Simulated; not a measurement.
**Counterpoise correction, worked out**

The pair of NH₄⁺ (SMILES [NH4+], atoms 1–5) and CH₂O₂ (SMILES OC=O, atoms 6–10), both closed shells, in one local arrangement (a lower one may exist), relaxed at PBE0-D4/def2-TZVP:

```xyz
10
angstrom
N 0.1905 0.2010 -1.7792
H 0.6058 1.0980 -2.0356
H 0.2286 0.0737 -0.7336
H 0.7066 -0.5501 -2.2400
H -0.7785 0.1808 -2.1004
O 0.3520 -0.1315 0.9501
C -0.5985 -0.1997 1.9484
O -0.3183 -0.3472 3.0829
H 1.2155 -0.2272 1.3867
H -1.6038 -0.0978 1.5206
```

Program: an electronic-structure code. Basis: def2-TZVPPD. Cores are frozen in the correlated methods.

MP2 total energies in eV:

| system | geometry | basis functions | energy |
| --- | --- | --- | --- |
| pair | pair | all | -6701.95971 |
| NH₄⁺ | as in the pair | all (partner as ghosts) | -1545.45399 |
| CH₂O₂ | as in the pair | all (partner as ghosts) | -5156.03150 |
| NH₄⁺ | as in the pair | its own | -1545.44832 |
| CH₂O₂ | as in the pair | its own | -5156.01073 |
| NH₄⁺ | free (PBE0-D4 minimum) | its own | -1545.47116 |
| CH₂O₂ | free (PBE0-D4 minimum) | its own | -5156.05771 |

Work out the interaction energy with and without the counterpoise correction, the superposition error, and the binding energy from the relaxed fragments.

Without correction: -6701.95971 − (-1545.44832) − (-5156.01073) = -0.50066 eV.
With correction (each fragment in the whole basis): -6701.95971 − (-1545.45399) − (-5156.03150) = -0.47422 eV = -10.94 kcal/mol.
The superposition error is the difference, 0.02644 eV, 5 % of the uncorrected value: each fragment borrows its partner's functions.
Deformation from the free shapes: 0.02284 eV for NH₄⁺ and 0.04698 eV for CH₂O₂.
Binding energy from relaxed fragments: -0.47422 + 0.02284 + 0.04698 = -0.40440 eV = -9.33 kcal/mol (electronic, without zero-point energy; negative means bound). For comparison, the corrected interaction energy by CCSD(T) at an estimated basis limit (MP2 extrapolated from triple and quadruple zeta, plus CCSD(T) − MP2 in triple zeta) is -0.486 eV.

T1 diagnostic: at most 0.017.

For scale, one of the runs: CCSD(T)/def2-TZVPPD, 256 basis functions, launched by `dft run in.yaml --threads 4 --pin off --events-out ev --progress --plain --max-ram 9574MiB`. The run took 61 s on 4 CPU threads of an Intel Xeon Platinum 8375C (shared host), with 6.1 GiB of host memory at its peak.
